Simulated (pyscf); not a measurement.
9 transition-metal steps of one kind (four-centre exchange, closed-shell): reaction energy in kcal/mol, from separated reactants to separated products. Single points on ωB97X-D3(BJ)/def2-SVP structures (PySCF, gas phase). Functionals in def2-TZVP; the last column is ωB97M-D3(BJ)/def2-TZVP. Rows were drawn at random from the steps of this kind and element class whose saddle was verified and whose references are stable.

```tsv
step	PBE	M06-2X	r²SCAN	ωB97M-D3(BJ)
F–W(F)(F)(F)(F)–F + Cl–Si(Cl)(Cl)–Cl -> F–W(F)(F)(F)(F)–Cl + F–Si(Cl)(Cl)–Cl	[?]	-4.3	-3.9	-2.0
H₃C–Zn–CH₃ + HF -> CH₄ + H₃C–Zn–F	-27.4	-28.2	-29.0	-27.3
HO–ZnH + HCl → HO–Zn–Cl + H₂	[?]	-29.0	-24.8	-23.2
H₃C–ZnH + H₂S → H₃C–Zn–SH + H₂	-19.6	-23.1	-20.8	-18.4
ZnH₂ + HCl -> Cl–ZnH + H₂	-29.2	-34.6	-31.5	-29.2
H₃C–Zn–Cl + HF → CH₄ + F–Zn–Cl	-16.8	-18.5	-18.6	-17.6
H₃C–ZnH + HF → H₃C–Zn–F + H₂	-18.1	-19.8	-19.5	-16.7
H₃C–CH₂–ZnH + HCl → H₃C–CH₂–Zn–Cl + H₂	-30.3	-35.7	-32.5	-30.3
F–Ag + H₂ -> AgH + HF	-9.3	-3.0	-7.7	-6.0
```

**Question.** What belongs in the gaps?

**Answer.** 
- F–W(F)(F)(F)(F)–F + Cl–Si(Cl)(Cl)–Cl -> F–W(F)(F)(F)(F)–Cl + F–Si(Cl)(Cl)–Cl, PBE: -3.2
- HO–ZnH + HCl → HO–Zn–Cl + H₂, PBE: -22.6

Differences from the last column (kcal/mol): PBE: mean -0.6, median within 0.1 of zero, mean size 1.0, lower by more than 0.1 in 4 of 9; M06-2X: mean -2.8, median -3.2, mean size 3.5, lower in 8 of 9; r²SCAN: mean -1.9, median -1.9, mean size 1.9, lower in 9 of 9. PBE is closest for rows 2, 5 and 8 (about 0.1 kcal/mol apart or less) and farthest for row 9 (3.3 kcal/mol). PBE, r²SCAN and M06-2X carry no added dispersion term. The last column is a level with limits of its own. Elements up to Kr have no core potential and no relativistic terms here. Elements past Kr carry the def2 core potentials, without spin-orbit coupling.
